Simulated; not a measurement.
**PH2O (doublet): inputs that go wrong**

3 inputs are run for PH2O (doublet) as typed; the log has to tell whether the result can be used and what must change.

The runs use an electronic-structure code, Gaussian basis; the settings change from run to run.

27 further runs of the same task are left out: 4 for a known fault of the program, 11 that didn't finish, 12 set aside as unsound or not needed.

## Step 1: What is computed

The geometry is a PBE0/def2-TZVP stationary point (not a proven minimum).

4 atoms, charge 0, spin multiplicity 2.

Atoms are counted from 1 here; the program's logs count them from 0.

Bond lengths: O1–P2 1.488 Å, P2–H3 1.397 Å, P2–H4 1.397 Å. Angles: O1–P2–H3 123.4°, O1–P2–H4 123.4°, H3–P2–H4 113.3°.

## Step 2: Attempt 1

File in.yaml:

```yaml
crystal:
  periodic: [false, false, false]
  atoms:
    - {symbol: O, position_ang: [0.000000, 0.000000, 1.033778]}
    - {symbol: P, position_ang: [0.000000, 0.000000, -0.454425]}
    - {symbol: H, position_ang: [0.000000, -1.166853, -1.222577]}
    - {symbol: H, position_ang: [0.000000, 1.166853, -1.222577]}
basis:
  gaussian: {orbitals: def2-mTZVP, point_charges: [{charge: 0.50, position_ang: [4.767, -0.770, -0.419]}]}
magnetization: {spin_polarized: false, initial_magnetization: 1}
hamiltonian: {xc: r2scan}
correlation: {active_space: {window: {electrons: 3, orbitals: 3}}}
scf: {lower_state_search: off}
```

Command:

```sh
$ dft run in.yaml --threads 1 --pin off --events-out ev --progress --plain --max-ram 2393MiB
```

The program printed:

```text
Error: invalid value for `correlation.active_space`: it starts from restricted Hartree–Fock orbitals; set hamiltonian.xc: hf without magnetization.spin_polarized
```

Wall time 0.06 s (1 thread of Intel Xeon at 2.50GHz, shared host).

What is wrong: The run was refused. An active space is asked on a functional's orbitals. Cure: start from Hartree-Fock.

## Step 3: Attempt 2

File in.yaml:

```yaml
crystal:
  periodic: [false, false, false]
  atoms:
    - {symbol: O, position_ang: [0.000000, 0.000000, 1.033778]}
    - {symbol: P, position_ang: [0.000000, 0.000000, -0.454425]}
    - {symbol: H, position_ang: [0.000000, -1.166853, -1.222577]}
    - {symbol: H, position_ang: [0.000000, 1.166853, -1.222577]}
basis:
  gaussian: {orbitals: cc-pVDZ}
magnetization: {spin_polarized: false, initial_magnetization: 1}
correlation: {active_space: {window: {electrons: 3, orbitals: 3}, states: [{multiplicity: 2, weights: [1, 1]}], root: 2}}
scf: {lower_state_search: off}
```

Launched as before.

The program printed:

```text
Error: the active space averages no state 2, counted from zero
```

Wall time 0.04 s (1 thread of Intel Xeon at 2.50GHz, shared host).

Diagnosis: The run was refused. The root asked for lies beyond the states averaged. Cure: average more states or name a lower root.

## Step 4: Attempt 3

File in.yaml:

```yaml
crystal:
  periodic: [false, false, false]
  atoms:
    - {symbol: O, position_ang: [0.000000, 0.000000, 1.033778]}
    - {symbol: P, position_ang: [0.000000, 0.000000, -0.454425]}
    - {symbol: H, position_ang: [0.000000, -1.166853, -1.222577]}
    - {symbol: H, position_ang: [0.000000, 1.166853, -1.222577]}
basis:
  gaussian: {orbitals: cc-pVDZ}
magnetization: {spin_polarized: false, initial_magnetization: 1}
hamiltonian: {pseudopotentials: {relativity: scalar}}
correlation: {method: sc_nevpt2, electrons: outside_noble_gas}
output: {forces: true}
```

The command is unchanged.

The program printed:

```text
Error: this correlation method needs an active space: name one as the reference
```

Wall time 0.07 s (1 thread of Intel Xeon at 2.50GHz, shared host).

Diagnosis: The run was refused. This method needs an active space and has none. Fix: add an active_space block.

## Step 5: How the runs ended

```csv
attempt,level,ended,cause,time
1,"CASSCF(3,3)/def2-mTZVP",refused,an active space is asked on a functional's orbitals,0.06 s
2,"CASSCF(3,3)/cc-pVDZ",refused,the root asked for lies beyond the states averaged,0.04 s
3,'sc_nevpt2'/cc-pVDZ,refused,this method needs an active space and has none,0.07 s
```

3 refused.
